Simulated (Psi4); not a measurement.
**SiO2 (silicon dioxide molecule) at M06-L/pcseg-1 (sweep point 2)**

Aim: the vertical ionisation energy of SiO2 (silicon dioxide molecule) at M06-L/pcseg-1 (sweep point 2), from 2 runs. 

The results are computed with Psi4 1.11.

### 1 The molecule

SiO2 has 3 atoms, charge 0, and is taken as a singlet. SMILES: `O=[Si]=O`. The shape is that of a PBE0-D4/def2-TZVP optimisation.

Bond lengths: O1–Si2 1.506 Å, Si2–O3 1.506 Å. Angles: O1–Si2–O3 180.0°.

### 2 The energy at M06-L/pcseg-1 (sweep point 2)

Contents of input.dat:

```
memory 1600 MB

molecule m {
  0 1
  O      1.31851861     2.32360724     0.98031432
  Si    -0.00001890     0.00000000     0.00000000
  O     -1.31851861    -2.32362614    -0.98031432
  units au
  symmetry c1
}

set globals {
  puream true
  scf_type pk
  dft_radial_points 99
  dft_spherical_points 590
}

energy("m06-l/pcseg-1")
print_variables()
```

Started as:

```console
psi4 input.dat output.dat -n 1
```

output.dat:

```text
[...]
  Running in c1 symmetry.
[...]
  Nuclear repulsion =   89.956439058073471
[...]
  Multiplicity = 1
[...]
  Nalpha       = 15
  Nbeta        = 15
[...]
    Number of basis functions: 46
[...]
   @RKS iter   1:  -439.34382196468732   -5.77196e-02   2.45864e-02 ADIIS/DIIS
[...]
   @RKS iter   9:  -439.85743060136826   -5.52464e-08   2.22909e-07 DIIS
[...]
    Orbital Energies [Eh]
    ---------------------
    Doubly Occupied:
       1A    -65.891378     2A    -18.981431     3A    -18.981410
       4A     -5.332966     5A     -3.646777     6A     -3.646777
       7A     -3.639459     8A     -0.987584     9A     -0.961720
      10A     -0.442104    11A     -0.369866    12A     -0.355208
      13A     -0.355208    14A     -0.318000    15A     -0.318000
[...]
  @RKS Final Energy:  -439.85743060136826
   => Energetics <=
    Nuclear Repulsion Energy =             89.9564390580734710
    One-Electron Energy =                -786.9310387199941488
    Two-Electron Energy =                 295.1962525718545862
    DFT Exchange-Correlation Energy =     -38.0790835113021160
    Empirical Dispersion Energy =           0.0000000000000000
    VV10 Nonlocal Energy =                  0.0000000000000000
    Total Energy =                       -439.8574306013682644
[...]
 Multipole Moments:
 ------------------------------------------------------------------------------------
     Multipole            Electronic (a.u.)      Nuclear  (a.u.)        Total (a.u.)
 ------------------------------------------------------------------------------------
 L = 1.  Multiply by 2.5417464519 to convert [e a0] to [Debye]
 Dipole X            :         -0.0000236           -0.0000001           -0.0000237
 Dipole Y            :         -0.0000004           -0.0000000           -0.0000004
 Dipole Z            :         -0.0000012           -0.0000000           -0.0000012
 Magnitude           :                                                    0.0000237
[...]
```

It took 7.8 s on 1 thread of Intel Xeon at 2.70GHz, shared host; peak memory 0.7 GiB.

### 3 The doublet cation at the same level

Contents of calc.dat:

```
memory 1600 MB

molecule {
  1 2
  O      1.31851861     2.32360724     0.98031432
  Si    -0.00001890     0.00000000     0.00000000
  O     -1.31851861    -2.32362614    -0.98031432
  units au
  symmetry c1
}

set globals {
  basis                pcseg-1
  reference            uks
  puream               true
  scf_type             pk
  dft_radial_points    99
  dft_spherical_points 590
  maxiter              100
}

e, wfn = energy('m06-l', return_wfn=True)
```

Started as:

```console
psi4 -n 1 calc.dat calc.out
```

calc.out:

```text
[...]
  Running in c1 symmetry.
[...]
  Nuclear repulsion =   89.956439058073471
[...]
  Multiplicity = 2
[...]
  Nalpha       = 15
  Nbeta        = 14
[...]
    Number of basis functions: 46
[...]
   @UKS iter   1:  -439.15098510392295    1.35117e-01   1.64497e-02 DIIS/ADIIS
[...]
   @UKS iter  10:  -439.40147528481731   -5.52518e-09   4.42742e-07 DIIS
[...]
   @S^2 Observed:                7.770639415E-01
[...]
    Orbital Energies [Eh]
    ---------------------
    Alpha Occupied:
       1A    -66.236435     2A    -19.338274     3A    -19.338251
       4A     -5.674410     5A     -3.987645     6A     -3.987074
       7A     -3.982332     8A     -1.344095     9A     -1.319300
      10A     -0.764887    11A     -0.705798    12A     -0.699730
      13A     -0.684494    14A     -0.673915    15A     -0.647687
    Alpha Virtual:
      16A     -0.439638    17A     -0.339923    18A     -0.326419
      19A     -0.104135    20A     -0.049096    21A     -0.048136
      22A     -0.024696    23A      0.222702    24A      0.222707
      25A      0.292533    26A      0.298561    27A      0.309558
[...]
  @UKS Final Energy:  -439.40147528481731
   => Energetics <=
    Nuclear Repulsion Energy =             89.9564390580734710
    One-Electron Energy =                -776.8625427093161306
    Two-Electron Energy =                 285.2171539580318722
    DFT Exchange-Correlation Energy =     -37.7125255916065143
    Empirical Dispersion Energy =           0.0000000000000000
    VV10 Nonlocal Energy =                  0.0000000000000000
    Total Energy =                       -439.4014752848173089
[...]
 Multipole Moments:
 ------------------------------------------------------------------------------------
     Multipole            Electronic (a.u.)      Nuclear  (a.u.)        Total (a.u.)
 ------------------------------------------------------------------------------------
 L = 1.  Multiply by 2.5417464519 to convert [e a0] to [Debye]
 Dipole X            :         -0.0000259           -0.0000001           -0.0000260
 Dipole Y            :         -0.0000003           -0.0000000           -0.0000003
 Dipole Z            :         -0.0000278           -0.0000000           -0.0000278
 Magnitude           :                                                    0.0000381
[...]
```

Wall time 10 s (1 thread of Intel Xeon at 2.70GHz, shared host); peak memory 0.7 GiB.

### 4 What came out

At M06-L/pcseg-1 (sweep point 2):

| quantity | value |
| --- | --- |
| singlet SiO2: total energy | -439.85743 Eh |
| singlet SiO2: dipole moment | 0.00 D |
| singlet SiO2: HOMO energy | -8.65 eV |
| singlet SiO2: LUMO energy | -3.98 eV |
| singlet SiO2: HOMO–LUMO gap | 4.67 eV |
| doublet cation: total energy | -439.40148 Eh |
| doublet cation: HOMO energy (highest over α and β) | -17.14 eV |
| doublet cation: LUMO energy (lowest over α and β) | -16.19 eV |
| doublet cation: ⟨S²⟩ | 0.777 |
| vertical ionisation energy (to the doublet cation) | 12.407 eV |

The vertical ionisation energy comes to 12.41 eV (286 kcal/mol). −ε(HOMO) before ionisation, 8.65 eV, is 3.75 eV below this ionisation energy.
